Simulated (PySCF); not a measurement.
# HOMO energy and vertical ionisation energy

ωB97X-D3(BJ)/ma-def2-TZVP single points (PySCF) on relaxed neutral molecules. The ionisation energy is the difference of two SCF energies at the neutral's structure.

```tsv
molecule	−ε(HOMO) / eV	vertical ionisation energy / eV
`C1CNC1` (C3H7N)	8.98	8.95
`C1CCNC1` (C4H9N)	9.13	8.98
2-methylallylamine, `C=C(C)CN` (C4H9N)	9.52	9.36
`C1CN1` (C2H5N)	9.76	?
`C=C=CC#N` (C4H3N)	10.52	10.44
3-butenenitrile, `C=CCC#N` (C4H5N)	10.71	10.66
`C=CC#N` (C3H3N)	10.79	10.86
```

Task: Fit a straight line to the complete rows and predict the ionisation energy of aziridine, `C1CN1` (C2H5N).

Result: IE = -0.629 + 1.057·(−ε) (6 points, rms 0.06 eV, correlation 0.997). At 9.76 this gives 9.69 eV; the calculation itself gave 9.85 eV, so the fit is off by 0.16.

(aziridine) Structures, frequencies and single points took 120 s of wall time on 1 thread of Arm Neoverse V1 (shared host), launched as `OMP_NUM_THREADS=1 python redox_run.py task.json out`.
